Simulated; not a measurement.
We consider chalcopyrite AgInTe2, described by HSE06 (PAW).

Input file:

Input:
```yaml
crystal:
  lattice:
    - [-3.2154955403, 3.2154955403, 6.3833610578]
    - [3.2154955403, -3.2154955403, 6.3833610578]
    - [3.2154955403, 3.2154955403, -6.3833610578]
  atoms:
    - { symbol: In, position: [0.5, 0.5, 0.0] }
    - { symbol: In, position: [0.25, 0.75, 0.5] }
    - { symbol: Ag, position: [0.0, 0.0, 0.0] }
    - { symbol: Ag, position: [0.75, 0.25, 0.5] }
    - { symbol: Te, position: [0.375, 0.366269208, 0.491269208] }
    - { symbol: Te, position: [0.633730792, 0.125, 0.008730792] }
    - { symbol: Te, position: [0.875, 0.883730792, 0.508730792] }
    - { symbol: Te, position: [0.116269208, 0.625, 0.991269208] }
basis:
  ecutwfc: 460
  ecutrho_ratio: 4
  xc_grid: 2
kpoints:
  mp_grid: { grid: [6, 6, 6] }
hamiltonian:
  xc: hse06
  dispersion: none
  pseudopotentials: { paw: { folder: ./paw }, kind: paw }
scf:
  occupations: { method: fermi_dirac, width: 0.01 }
  convergence: { dr2_threshold: 0.0000000008 }
output:
  forces: true
  stress: true
  eigenvalues: true
```

Question: How many irreducible k-points, plane waves at Γ does the program set up, and what pressure does the run end with?

Answer: 30 irreducible k-points, 5903 plane waves at Γ; P = 1.39 GPa, so the cell is compressed on average and its volume would grow at this level.

The run printed, among other lines:

```
WARN output.stress: scf.exx.energy_threshold = 1e-6 eV is looser than the 8e-8 eV advised for a stress under a hybrid functional (1e-8 eV for each atom of the …
Crystal: 8 atoms, lattice volume = 264.001 Å³
Basis set: ecut = 460 eV, 5903 PW (Γ), exchange–correlation on 120×120×120 points (8 copies of the dense FFT grid, shifted against one another)
Bands: 77, of which v1, the nominal top of the filled ones, is band 64 counted from 1 (63 counted from 0)
Symmetry: 8 space group operations
Space group: I-42d (ITA 122), of the structure as read, at distance tolerance 6.4e-5 Å
k-points: 30 of 216 (time reversal used)
Initial density: superposition of atomic densities (chi_scale 0.1, normalization cell, long waves kept (reshape's long-wave potential 0.01 eV rms))
SCF iter   1: F=—  HF=-54299.436843 eV  |F-HF|=—  |Δ(HF+E_count)|=         —  Δρ=2.33e-2  dr2=1.36e0
SCF iter   2: F=—  HF=-54299.497555 eV  |F-HF|=—  |Δ(HF+E_count)|=   6.07e-2  Δρ=1.27e-2  dr2=3.89e-1
  ...
Crystal: 8 atoms, lattice volume = 264.001 Å³
Initial density: handed on by an earlier stage of this run
Crystal: 8 atoms, lattice volume = 264.001 Å³
SCF 3 converged in 6 iterations: F = -54332.268384 eV  dr2 = 1.67e-10
Crystal: 8 atoms, lattice volume = 264.001 Å³
SCF iter   1: F=—  HF=-54332.268385 eV  |F-HF|=—  |Δ(HF+E_count)|=         —  Δρ=2.02e-6  dr2=5.63e-9
SCF iter   2: F=-54332.268385 eV  HF=-54332.268385 eV  |F-HF|=3.64e-11  |Δ(HF+E_count)|=   1.12e-9  Δρ=5.78e-7  dr2=3.18e-10
SCF 4 converged in 2 iterations: F = -54332.268385 eV  dr2 = 3.18e-10
Free energy (F): -54332.268385 eV
Internal energy: -54332.268385 eV  (E = F + TS)
E sigma→0 (E₀):  -54332.268385 eV
Fermi energy:    7.780176 eV
--- Stress (GPa, compression-positive) ---
        1.396673      -0.000000       0.000000
       -0.000000       1.396673       0.000000
        0.000000       0.000000       1.385996
  P = ⅓ Tr σ = 1.3931 GPa (13.931 kbar)
```

The PAW data were made under PBE.

Note: cell and atoms aren't relaxed at this level (pressure 1.4 GPa).

The result took about 110 core-minutes (a rough figure).
